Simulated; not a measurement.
input.yaml

```yaml
crystal:
  periodic: [false, false, false]
  atoms:
    - { symbol: B, position_ang: [0.0, 0.0, 0.0] }
    - { symbol: H, position_ang: [0.685, 0.0, 1.2095] }
    - { symbol: "N", position_ang: [1.7396, 0.0, 0.1903] }
    - { symbol: H, position_ang: [2.2062, -0.9179, -0.0615] }
    - { symbol: H, position_ang: [2.191, 0.9179, -0.0879] }
    - { symbol: "N", position_ang: [-1.3423, 0.0, -0.775] }
    - { symbol: H, position_ang: [-2.0112, -0.8164, -0.6764] }
    - { symbol: H, position_ang: [-1.5914, 0.8164, -1.4036] }
basis:
  gaussian: { orbitals: def2-SVP }
hamiltonian:
  xc: b3lyp
  dispersion: d4
relax:
  f_tol: 0.15
  max_steps: 25
  restrain:
    - { distance: [1, 2], at: 1.06, k: 30.0 }
    - { distance: [0, 1], at: 2.39, k: 30.0 }
    - { distance: [0, 2], at: 2.75, k: 30.0 }
```

Command:

```bash
$ dft run input.yaml --threads 1 --pin off --max-ram 2048MiB --backend cpu --events-out ev --progress --plain --runs-dir out
```

Hardware: 1 thread of Arm Neoverse V1, with other jobs on the host.

Q: Roughly how long does this run take, and how much memory?

A: 28 s, with a peak of 0.1 GiB, for 16 ionic steps.
